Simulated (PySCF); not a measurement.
Isomers of C4H8O2, one conformer each. Computed with core-valence-separated Tamm–Dancoff BHandHLYP/aug-pcX-1 (pcseg-1 on H) in PySCF, non-relativistic, gas phase, PBE0-D3(BJ)/def2-SVP geometry. Absolute energies from this functional tend to lie a few eV below measured edges; no shift was applied.

P. `CC(C)OC=O` (isopropyl formate)
Q. `C1COCOC1` (1,3-dioxane)
R. `CCOCC=O` (ethoxyacetaldehyde)

Main lines, eV (oscillator strength):
1. C K: 283.0 (0.079), 285.4 (0.009), 286.2 (0.045), 286.4 (0.009), 286.8 (0.027); O K: 528.4 (0.052), 533.2 (0.007), 534.3 (0.018), 534.8 (0.008)
2. C K: 285.6 (0.018), 286.1 (0.024), 286.9 (0.057), 287.4 (0.066), 287.6 (0.049); O K: 534.0 (0.008), 534.1 (0.026), 534.5 (0.011), 534.7 (0.016), 534.8 (0.007)
3. C K: 285.0 (0.086), 285.5 (0.010), 285.5 (0.012), 286.1 (0.027), 286.2 (0.030); O K: 529.4 (0.046), 532.8 (0.023), 535.0 (0.026), 535.2 (0.005), 535.3 (0.011)
Listed: the first five lines at most of each edge with a tenth or more of its strongest line's intensity; roots within 0.03 eV on the same or equivalent atoms are summed. Only the lowest roots were sought, and the top ones are left out.

Q: Which spectrum belongs to which isomer?

A: 1 = R, 2 = Q, 3 = P.
- P: first C line listed at 285.0 eV, hole on the ester carbonyl carbon (1s→π*); first O line listed at 529.4 eV, hole on the ester carbonyl oxygen (1s→π*).
- Q: first C line listed at 285.6 eV, hole on the ring CH2 carbon; first O line listed at 534.0 eV, hole on the cyclic ether oxygen.
- R: first C line listed at 283.0 eV, hole on the aldehyde carbon (1s→π*); first O line listed at 528.4 eV, hole on the aldehyde oxygen (1s→π*).

Q: What are the ground-state energies of the isomers at BHandHLYP/aug-pcX-1 (pcseg-1 on H), relative to the lowest?

A: P 0.0, Q 82.3, R 109.0 kJ/mol (electronic energies on these geometries, no dispersion or zero-point terms).

Timing: 3 timed runs behind this (inputs of 14 atoms) needed 18 to 45 s of wall time each, on one thread of Intel Xeon at 2.6 GHz (where recorded). Some hosts were shared with other jobs.
